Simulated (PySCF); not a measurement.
# HO2 (hydroperoxy): levels of theory compared

We compute a comparison of 6 runs (UHF/STO-3G, U-revPBE/def2-TZVPPD, U-wB97M-V/def2-TZVPPD, UB2PLYP/def2-TZVPPD, UBHLYP/def2-TZVPPD, USCS-MP2/def2-TZVPPD) of HO2 (hydroperoxy). The job is set up through a Python script.

Program for the calculation: PySCF 2.14.0.

2 further runs of the same task are left out: 2 set aside as unsound or not needed. Runs told in other sessions of the task aren't counted.

### Step 1. The structure to begin with

The species is HO2 (3 atoms), meant as a doublet with charge 0. SMILES: `[O]O`. The coordinates come from a GFN2-xTB relaxation.

Bond lengths: O1–O2 1.302 Å, O2–H3 0.983 Å. Angles: O1–O2–H3 108.4°.

### Step 2. A single-point energy at UHF/STO-3G (run 1)

mol.xyz

```xyz
3

O     -0.366460     0.947510    -0.094170
O     -0.239810    -0.346560    -0.168450
H      0.606270    -0.600950     0.262620
```

calc.py

```python
# hydroperoxy
from pyscf import gto, scf

mol = gto.M(
    atom='mol.xyz',
    max_memory=1860,
    basis='sto-3g',
    verbose=3,
    spin=1,
)

mf = scf.UHF(mol)
mf.conv_tol = 1e-10
mf.kernel()
if not mf.converged:
    mf = mf.newton().run(mf.mo_coeff, mf.mo_occ)

e_final = mf.e_tot
print('E(%s) = %.9f' % ('HF', e_final))
```

On the command line:

```sh
$ OMP_NUM_THREADS=1 python calc.py
```

What it wrote:

```text
converged SCF energy = -148.192160832197  <S^2> = 0.75320969  2S+1 = 2.0032071
E(HF) = -148.192160832
```

Wall time 0.54 s (1 thread of Arm Neoverse V2, shared host); peak memory 0.1 GiB.

### Step 3. The energy at U-revPBE/def2-TZVPPD (run 2)

job.py

```python
from pyscf import gto, dft

mol = gto.Mole()
mol.atom = [
    ('O', (-0.366460, 0.947510, -0.094170)),
    ('O', (-0.239810, -0.346560, -0.168450)),
    ('H', (0.606270, -0.600950, 0.262620)),
]
mol.verbose = 4
mol.spin = 1
mol.max_memory = 1860
mol.basis = 'def2-tzvppd'
mol.build()

mf = dft.UKS(mol, xc='revpbe')
mf.grids.level = 5
mf.conv_tol = 1e-10
mf.kernel()
if not mf.converged:
    mf = mf.newton().run(mf.mo_coeff, mf.mo_occ)

energy = mf.e_tot
print('E(%s) = %.9f' % ('REVPBE', energy))
```

On the command line:

```sh
$ OMP_NUM_THREADS=1 python job.py
```

What it wrote:

```text
PySCF version 2.14.0

[INPUT] num. atoms = 3
[INPUT] num. electrons = 17
[INPUT] charge = 0
[INPUT] spin (= nelec alpha-beta = 2S) = 1
[INPUT] symmetry False subgroup None
[INPUT] Mole.unit = angstrom
[INPUT] Symbol           X                Y                Z      unit          X                Y                Z       unit  Magmom
[INPUT]  1 O     -0.366460000000   0.947510000000  -0.094170000000 AA   -0.692509035608   1.790534400287  -0.177955509150 Bohr   0.0
[INPUT]  2 O     -0.239810000000  -0.346560000000  -0.168450000000 AA   -0.453175221932  -0.654903485729  -0.318324365683 Bohr   0.0
[INPUT]  3 H      0.606270000000  -0.600950000000   0.262620000000 AA    1.145684257540  -1.135630914557   0.496279874833 Bohr   0.0

[... 43 lines left out ...]
WARN: HOMO -0.269126711911763 >= LUMO -0.269126711911762
[... 46 lines left out ...]
converged SCF energy = -150.941182028677  <S^2> = 0.75238704  2S+1 = 2.0023856
E(REVPBE) = -150.941182029
```

Wall time 13 s (1 thread of Arm Neoverse V2, shared host); peak memory 0.48 GiB.

Runs 3 to 5 aren't shown in full; the table further down has their settings and results.

### Step 4. A single-point energy at USCS-MP2/def2-TZVPPD (run 6)

geometry.xyz

```xyz
3

O     -0.366460     0.947510    -0.094170
O     -0.239810    -0.346560    -0.168450
H      0.606270    -0.600950     0.262620
```

job.py

```python
from pyscf import gto, mp

system = gto.M(
    atom='geometry.xyz',
    spin=1,
    verbose=3,
    max_memory=1860,
    basis='def2-tzvppd',
)

mf = system.UHF()
mf.conv_tol = 1e-10
mf.kernel()
if not mf.converged:
    mf = mf.newton().run(mf.mo_coeff, mf.mo_occ)

pt = mp.MP2(mf, frozen=2).run()
e_tot = mf.e_tot + 1.2 * pt.e_corr_os + pt.e_corr_ss / 3
print('E = %.10f Eh' % e_tot)
```

On the command line:

```sh
$ OMP_NUM_THREADS=1 python job.py
```

What it wrote:

```text
converged SCF energy = -150.245380186433  <S^2> = 0.76311301  2S+1 = 2.0130703
E(UMP2) = -150.6883533784  E_corr = -0.442973191966766
E(SCS-UMP2) = -150.679073287801  E_corr = -0.433693101367817
E = -150.6790732878 Eh
```

Run time: 3.6 s. Hardware: 1 thread of Arm Neoverse V2, shared host; peak memory 0.23 GiB.

### Step 5. The series

```csv
run,level,integration grid,nlc grid,energy (Eh),dipole moment (D) of the reference,HOMO energy (eV),LUMO energy (eV),wall time
1,UHF/STO-3G,–,–,-148.192161,1.57,-9.58,9.09,0.54 s
2,U-revPBE/def2-TZVPPD,5,–,-150.941182,2.23,-6.13,-4.54,13 s
3,U-wB97M-V/def2-TZVPPD,5,1,-150.933110,2.25,-10.61,-0.71,48 s
4,UB2PLYP/def2-TZVPPD,5,–,-150.880300,2.16,-10.03,-0.87,16 s
5,UBHLYP/def2-TZVPPD,5,–,-150.899054,2.18,-10.05,-1.38,15 s
6,USCS-MP2/def2-TZVPPD,–,–,-150.679073,2.03,-13.04,1.85,3.6 s
```

### Step 6. Results

| quantity | value |
| --- | --- |
| run 6: total energy | -150.67907 Eh |
| run 6: dipole moment (Hartree–Fock density) | 2.03 D |
| run 6: HOMO energy (Hartree–Fock orbitals) (highest over α and β) | -13.04 eV |
| run 6: LUMO energy (Hartree–Fock orbitals) (lowest over α and β) | 1.85 eV |
| run 6: correlation energy (2 core orbitals frozen) | -433.7 mEh |
| run 6: ⟨S²⟩ of the reference determinant | 0.763 |

In words: Over runs 1, 2, 3, 4, 5 the dipole moment (its size) runs from 1.57 D (UHF/STO-3G) to 2.25 D (U-wB97M-V/def2-TZVPPD). The two ends differ in method and basis. Totals of different functionals can't be ranked against each other. In run 1 the basis is minimal, so the values are rough. All runs together took 95 s, the longest 48 s.
